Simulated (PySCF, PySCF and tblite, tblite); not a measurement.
# C₂H₆O₂: conformers and averaged spectra

Aim: find the conformers of C₂H₆O₂ (`OCCO`), weigh them, and average their properties.

Computed with tblite 0.8.0 (tight binding) and PySCF 2.14.0 (DFT, with response routines of our own); each step states its level. Atoms count from 0 throughout.

## Step 1: The starting structure

10 atoms, charge 0, multiplicity 1; geometry from: MMFF94s geometry.

Bonds of the start (Å): C1–C2 1.54, C1–H5 1.09, C1–H6 1.10, C2–H7 1.10, C2–H8 1.09, C2–O3 1.41, O0–C1 1.43, O0–H4 0.96, O3–H9 0.97.

## Step 2: GFN2-xTB relaxation, conformer 1

What the job is given:

```
{"job": {"xc": "GFN2-xTB", "basis": "xTB", "kind": "relax"}, "charge": 0, "multiplicity": 1}
O     -0.473300     1.451300     0.191500
C     -0.804900     0.066200     0.138800
C      0.447900    -0.725200    -0.267500
O      1.494000    -0.476900     0.648800
H     -0.346600     1.748100    -0.717700
H     -1.635300    -0.095100    -0.548700
H     -1.114100    -0.225800     1.151600
H      0.794600    -0.389800    -1.250600
H      0.240300    -1.798500    -0.300600
H      1.406200     0.450300     0.931800
```

The run is started by

```console
OMP_NUM_THREADS=1 python ens_run.py task.json out
```

This one command runs the whole study; its stages follow in the order run.

Output:

```text
step      E/eV     max force
  0    -420.44520    0.441
  1    -420.45384    0.255
  2    -420.45981    0.191
  3    -420.46512    0.244
  4    -420.46797    0.159
  5    -420.46931    0.088
  6    -420.47048    0.099
  7    -420.47163    0.134
  8    -420.47245    0.105
  9    -420.47297    0.071
 10    -420.47334    0.065
 11    -420.47365    0.061
 12    -420.47387    0.054
 13    -420.47402    0.032
 14    -420.47402    0.032
 15    -420.47408    0.028
 16    -420.47421    0.021
 17    -420.47423    0.020
 18    -420.47431    0.014
 19    -420.47434    0.015
 20    -420.47438    0.016
 21    -420.47440    0.017
 22    -420.47443    0.014
 23    -420.47445    0.012
 24    -420.47446    0.013
 25    -420.47448    0.013
 26    -420.47450    0.013
 27    -420.47451    0.010
 28    -420.47452    0.009
 29    -420.47453    0.006
 30    -420.47454    0.005
 31    -420.47454    0.004
 32    -420.47454    0.004
 33    -420.47454    0.004
 34    -420.47454    0.004
```

Gain 0.029 eV; displacement 0.04 Å root mean square.

GFN2-xTB relaxation, conformer 2:

What the job is given:

```
{"job": {"xc": "GFN2-xTB", "basis": "xTB", "kind": "relax"}, "charge": 0, "multiplicity": 1}
O     -1.135300    -0.678900     0.656800
C     -0.612800     0.211300    -0.339400
C      0.860700     0.480300     0.012200
O      1.572100    -0.739100     0.026300
H     -2.070300    -0.848500     0.415200
H     -1.195900     1.131200    -0.337900
H     -0.689700    -0.287500    -1.304700
H      0.948800     0.945200     1.003700
H      1.315300     1.139400    -0.732200
H      1.015900    -1.348700     0.577600
```

Output:

```text
step      E/eV     max force
  0    -420.38166    1.030
  1    -420.41186    0.263
  2    -420.41678    0.242
  3    -420.42580    0.238
  4    -420.42985    0.204
  5    -420.43226    0.132
  6    -420.43370    0.122
  7    -420.43493    0.102
  8    -420.43547    0.054
  9    -420.43574    0.045
 10    -420.43598    0.056
 11    -420.43626    0.061
 12    -420.43648    0.048
 13    -420.43662    0.031
 14    -420.43662    0.031
 15    -420.43667    0.027
 16    -420.43682    0.020
 17    -420.43685    0.017
 18    -420.43694    0.020
 19    -420.43701    0.024
 20    -420.43709    0.027
 21    -420.43717    0.026
 22    -420.43726    0.026
 23    -420.43736    0.029
 24    -420.43744    0.030
 25    -420.43751    0.025
 26    -420.43757    0.024
 27    -420.43764    0.024
 28    -420.43768    0.017
 29    -420.43770    0.016
 30    -420.43772    0.015
 31    -420.43773    0.014
 32    -420.43775    0.018
 33    -420.43778    0.021
 34    -420.43781    0.018
 35    -420.43783    0.017
 36    -420.43787    0.025
 37    -420.43791    0.025
 38    -420.43796    0.022
 39    -420.43800    0.016
 40    -420.43802    0.014
 41    -420.43804    0.013
 42    -420.43805    0.009
 43    -420.43806    0.009
 44    -420.43806    0.007
 45    -420.43807    0.010
 46    -420.43808    0.010
 47    -420.43809    0.007
 48    -420.43809    0.007
 49    -420.43810    0.006
 50    -420.43810    0.005
 51    -420.43810    0.003
```

Relaxing gained 0.056 eV and moved the atoms by 0.06 Å on average (rms).

GFN2-xTB relaxation, conformer 3:

What the job is given:

```
{"job": {"xc": "GFN2-xTB", "basis": "xTB", "kind": "relax"}, "charge": 0, "multiplicity": 1}
O      1.606600    -0.462000     0.536700
C      0.501400    -0.551800    -0.375800
C     -0.498100     0.552400    -0.118000
O     -1.599700     0.466200    -1.033400
H      2.083600     0.352900     0.325800
H      0.028200    -1.535500    -0.235700
H      0.885300    -0.519900    -1.397100
H     -0.028000     1.539200    -0.250000
H     -0.880600     0.519400     0.907200
H     -2.089900    -0.356200    -0.801300
```

Output:

```text
step      E/eV     max force
  0    -420.37206    1.115
  1    -420.41412    0.316
  2    -420.42063    0.291
  3    -420.42842    0.275
  4    -420.43598    0.232
  5    -420.43873    0.127
  6    -420.44029    0.101
  7    -420.44160    0.114
  8    -420.44253    0.089
  9    -420.44300    0.049
 10    -420.44328    0.044
 11    -420.44352    0.052
 12    -420.44372    0.044
 13    -420.44384    0.027
 14    -420.44384    0.027
 15    -420.44389    0.027
 16    -420.44404    0.026
 17    -420.44409    0.024
 18    -420.44427    0.034
 19    -420.44442    0.033
 20    -420.44458    0.029
 21    -420.44467    0.026
 22    -420.44475    0.025
 23    -420.44482    0.022
 24    -420.44488    0.023
 25    -420.44493    0.019
 26    -420.44496    0.016
 27    -420.44498    0.014
 28    -420.44499    0.013
 29    -420.44500    0.012
 30    -420.44501    0.007
 31    -420.44502    0.004
 32    -420.44502    0.002
```

Hardware: 1 thread of Arm Neoverse V2, shared host.

Gain 0.073 eV; displacement 0.05 Å root mean square.

## Step 3: GFN2-xTB relaxation, conformer 4

What the job is given:

```
{"job": {"xc": "GFN2-xTB", "basis": "xTB", "kind": "relax"}, "charge": 0, "multiplicity": 1}
O     -1.746500    -0.106900     0.560400
C     -0.676900    -0.184000    -0.364200
C      0.587800     0.478800     0.207800
O      1.675500     0.358900    -0.696700
H     -1.507100    -0.594000     1.371900
H     -0.975400     0.289200    -1.295700
H     -0.480300    -1.239700    -0.585500
H      0.860700     0.054400     1.176300
H      0.397200     1.544700     0.375500
H      1.873700    -0.596800    -0.772300
```

Output:

```text
step      E/eV     max force
  0    -420.37424    0.800
  1    -420.39524    0.359
  2    -420.40185    0.335
  3    -420.41267    0.250
  4    -420.41585    0.152
  5    -420.41741    0.132
  6    -420.41866    0.104
  7    -420.41992    0.115
  8    -420.42063    0.072
  9    -420.42102    0.051
 10    -420.42128    0.051
 11    -420.42147    0.047
 12    -420.42158    0.027
 13    -420.42158    0.027
 14    -420.42162    0.024
 15    -420.42172    0.025
 16    -420.42180    0.029
 17    -420.42190    0.026
 18    -420.42200    0.028
 19    -420.42214    0.032
 20    -420.42232    0.038
 21    -420.42249    0.032
 22    -420.42263    0.030
 23    -420.42273    0.027
 24    -420.42282    0.025
 25    -420.42288    0.019
 26    -420.42293    0.017
 27    -420.42296    0.020
 28    -420.42300    0.019
 29    -420.42303    0.015
 30    -420.42305    0.013
 31    -420.42307    0.013
 32    -420.42309    0.018
 33    -420.42313    0.026
 34    -420.42318    0.025
 35    -420.42321    0.019
 36    -420.42325    0.017
 37    -420.42329    0.024
 38    -420.42336    0.036
 39    -420.42346    0.046
 40    -420.42359    0.040
 41    -420.42368    0.022
 42    -420.42374    0.022
 43    -420.42376    0.014
 44    -420.42377    0.005
 45    -420.42377    0.005
 46    -420.42377    0.005
 47    -420.42377    0.006
 48    -420.42378    0.005
 49    -420.42378    0.004
 50    -420.42378    0.003
```

Gain 0.050 eV; displacement 0.07 Å root mean square.

**GFN2-xTB relaxation, conformer 5**

What the job is given:

```
{"job": {"xc": "GFN2-xTB", "basis": "xTB", "kind": "relax"}, "charge": 0, "multiplicity": 1}
O      1.560500     0.226300     0.206100
C      0.515500    -0.690600    -0.146000
C     -0.827400    -0.120800     0.245600
O     -1.019500     1.153400    -0.404700
H      1.535300     0.913900    -0.476800
H      0.697300    -1.633100     0.394300
H      0.583100    -0.880800    -1.216700
H     -0.905300     0.043100     1.327700
H     -1.637100    -0.789000    -0.073100
H     -0.493500     1.782100     0.120900
```

Output:

```text
step      E/eV     max force
  0    -420.34085    1.130
  1    -420.37518    0.270
  2    -420.38098    0.200
  3    -420.38903    0.311
  4    -420.40080    0.376
  5    -420.40717    0.211
  6    -420.40940    0.113
  7    -420.41061    0.088
  8    -420.41165    0.114
  9    -420.41233    0.079
 10    -420.41274    0.057
 11    -420.41302    0.046
 12    -420.41326    0.061
 13    -420.41340    0.041
 14    -420.41346    0.017
 15    -420.41346    0.017
 16    -420.41348    0.013
 17    -420.41351    0.011
 18    -420.41352    0.011
 19    -420.41354    0.009
 20    -420.41355    0.009
 21    -420.41356    0.009
 22    -420.41357    0.011
 23    -420.41360    0.012
 24    -420.41362    0.013
 25    -420.41363    0.011
 26    -420.41364    0.008
 27    -420.41365    0.007
 28    -420.41366    0.007
 29    -420.41366    0.006
 30    -420.41367    0.004
 31    -420.41367    0.004
 32    -420.41367    0.002
```

Relaxing gained 0.073 eV and moved the atoms by 0.05 Å on average (rms).

**GFN2-xTB relaxation, conformer 6**

What the job is given:

```
{"job": {"xc": "GFN2-xTB", "basis": "xTB", "kind": "relax"}, "charge": 0, "multiplicity": 1}
O     -1.862100     0.124800    -0.004900
C     -0.659900    -0.579600    -0.210300
C      0.551700     0.350200    -0.105200
O      1.742000    -0.346000    -0.391800
H     -2.018700     0.669300    -0.789800
H     -0.692400    -1.089800    -1.174700
H     -0.581400    -1.362700     0.558900
H      0.609600     0.798400     0.896900
H      0.446600     1.171900    -0.824700
H      2.473300     0.268100    -0.241900
```

Output:

```text
step      E/eV     max force
  0    -420.34642    0.388
  1    -420.35340    0.254
  2    -420.36023    0.316
  3    -420.36876    0.328
  4    -420.37249    0.153
  5    -420.37467    0.110
  6    -420.37613    0.122
  7    -420.37748    0.116
  8    -420.37878    0.099
  9    -420.37999    0.107
 10    -420.38092    0.075
 11    -420.38163    0.076
 12    -420.38222    0.076
 13    -420.38266    0.055
 14    -420.38290    0.039
 15    -420.38290    0.038
 16    -420.38297    0.028
 17    -420.38305    0.020
 18    -420.38307    0.016
 19    -420.38308    0.012
 20    -420.38310    0.017
 21    -420.38312    0.017
 22    -420.38314    0.012
 23    -420.38316    0.012
 24    -420.38318    0.014
 25    -420.38320    0.021
 26    -420.38323    0.020
 27    -420.38326    0.012
 28    -420.38327    0.013
 29    -420.38329    0.013
 30    -420.38330    0.011
 31    -420.38331    0.010
 32    -420.38332    0.007
 33    -420.38332    0.007
 34    -420.38332    0.005
 35    -420.38333    0.005
 36    -420.38333    0.005
 37    -420.38333    0.004
 38    -420.38333    0.004
 39    -420.38333    0.003
```

Hardware: 1 thread of Arm Neoverse V2, shared host.

Relaxing gained 0.037 eV and moved the atoms by 0.05 Å on average (rms).

## Step 4: GFN2-xTB relaxation, conformer 7

What the job is given:

```
{"job": {"xc": "GFN2-xTB", "basis": "xTB", "kind": "relax"}, "charge": 0, "multiplicity": 1}
O     -1.613900     0.641400     0.543500
C     -0.723200    -0.205600    -0.153500
C      0.726500     0.206100     0.143600
O      1.620800    -0.637100    -0.556500
H     -2.519900     0.331300     0.336500
H     -0.930300    -0.161000    -1.220700
H     -0.884300    -1.240100     0.175500
H      0.930600     0.164700     1.218800
H      0.889100     1.239600    -0.181600
H      2.513600    -0.334500    -0.328200
```

Output:

```text
step      E/eV     max force
  0    -420.29939    0.735
  1    -420.31202    0.273
  2    -420.31762    0.253
  3    -420.33699    0.255
  4    -420.33979    0.154
  5    -420.34313    0.117
  6    -420.34404    0.103
  7    -420.34469    0.057
  8    -420.34492    0.047
  9    -420.34505    0.027
 10    -420.34505    0.027
 11    -420.34508    0.022
 12    -420.34515    0.013
 13    -420.34516    0.009
 14    -420.34517    0.008
 15    -420.34517    0.006
 16    -420.34518    0.005
 17    -420.34518    0.003
```

Gain 0.046 eV; displacement 0.04 Å root mean square.

## Step 5: DFT optimisation, start 1: PBE0-D3(BJ)/def2-SVP

What the job is given:

```
{"job": {"kind": "geom", "xc": "PBE0", "basis": "def2-SVP", "d3": "d3bj", "grid": 1, "maxiter": 40}, "charge": 0, "multiplicity": 1}
O     -0.537172     1.458364     0.190604
C     -0.805472     0.074847     0.132867
C      0.450060    -0.707407    -0.263307
O      1.489999    -0.496855     0.655690
H     -0.312504     1.770911    -0.693664
H     -1.623521    -0.145055    -0.565053
H     -1.112311    -0.204457     1.143030
H      0.767775    -0.396403    -1.273393
H      0.243551    -1.779505    -0.277849
H      1.448478     0.430214     0.928548
```

Output:

```text
step      E/eV     max force
  0     -6253.91740   1.0045
  1     -6253.94529   0.2895
  2     -6253.94587   0.3233
  3     -6253.95020   0.1686
  4     -6253.95094   0.1072
  5     -6253.95117   0.0130
```

Run time: 9.3 s. Hardware: 1 thread of Arm Neoverse V2, shared host; peak memory 0.34 GiB.

Gain 0.034 eV; displacement 0.06 Å root mean square.

## Step 6: DFT optimisation, start 2: PBE0-D3(BJ)/def2-SVP

What the job is given:

```
{"job": {"kind": "geom", "xc": "PBE0", "basis": "def2-SVP", "d3": "d3bj", "grid": 1, "maxiter": 40}, "charge": 0, "multiplicity": 1}
O     -1.165046    -0.639167     0.664398
C     -0.623493     0.199908    -0.338102
C      0.874919    -0.095925    -0.417564
O      1.120445    -1.415128    -0.823873
H     -2.087037    -0.822976     0.461976
H     -0.776521     1.258366    -0.089966
H     -1.089788    -0.012530    -1.309567
H      1.322700     0.094641     0.568039
H      1.344800     0.554671    -1.157660
H      0.599953    -1.987703    -0.246360
```

Output:

```text
step      E/eV     max force
  0     -6253.91776   0.9150
  1     -6253.93001   1.4201
  2     -6253.93785   0.5954
  3     -6253.93520   0.3697
  4     -6253.94950   0.2235
  5     -6253.95150   0.0801
  6     -6253.95240   0.0743
  7     -6253.95288   0.0931
  8     -6253.95321   0.0572
  9     -6253.95332   0.0137
```

Run time: 15 s. Hardware: 1 thread of Arm Neoverse V2, shared host; peak memory 0.34 GiB.

Relaxing gained 0.036 eV and moved the atoms by 0.06 Å on average (rms).

## Step 7: DFT optimisation, start 3: PBE0-D3(BJ)/def2-SVP

What the job is given:

```
{"job": {"kind": "geom", "xc": "PBE0", "basis": "def2-SVP", "d3": "d3bj", "grid": 1, "maxiter": 40}, "charge": 0, "multiplicity": 1}
O      1.608773    -0.486891     0.505031
C      0.513761    -0.556787    -0.372642
C     -0.511643     0.557810    -0.116527
O     -1.607827     0.487073    -0.992640
H      2.060314     0.354717     0.376729
H      0.054674    -1.533543    -0.192576
H      0.839906    -0.514460    -1.421686
H     -0.052956     1.534483    -0.298100
H     -0.836321     0.516239     0.933029
H     -2.059798    -0.353986    -0.862258
```

Output:

```text
step      E/eV     max force
  0     -6253.79890   0.8825
  1     -6253.82071   0.1878
  2     -6253.82153   0.0426
  3     -6253.82169   0.0531
  4     -6253.82175   0.0319
  5     -6253.82175   0.0260
  6     -6253.82177   0.0037
```

Run time: 10 s. Hardware: 1 thread of Arm Neoverse V2, shared host; peak memory 0.35 GiB.

The energy fell by 0.023 eV, and the atoms moved 0.03 Å (root mean square).

## Step 8: DFT optimisation, start 4: PBE0-D3(BJ)/def2-SVP

What the job is given:

```
{"job": {"kind": "geom", "xc": "PBE0", "basis": "def2-SVP", "d3": "d3bj", "grid": 1, "maxiter": 40}, "charge": 0, "multiplicity": 1}
O     -1.768064    -0.105154     0.519953
C     -0.665371    -0.219828    -0.341546
C      0.593348     0.455400     0.220746
O      1.679542     0.390649    -0.666574
H     -1.541726    -0.484928     1.376699
H     -0.959125     0.266758    -1.274060
H     -0.445992    -1.279355    -0.555939
H      0.852397    -0.004286     1.189407
H      0.400415     1.517817     0.384122
H      1.863459    -0.532418    -0.875335
```

Output:

```text
step      E/eV     max force
  0     -6253.79033   0.8346
  1     -6253.81103   0.1934
  2     -6253.81148   0.1163
  3     -6253.81201   0.0571
  4     -6253.81214   0.0449
  5     -6253.81216   0.0097
```

It took 8.7 s on 1 thread of Arm Neoverse V2, shared host; peak memory 0.35 GiB.

Gain 0.022 eV; displacement 0.03 Å root mean square.

[end of part 1 of 4]
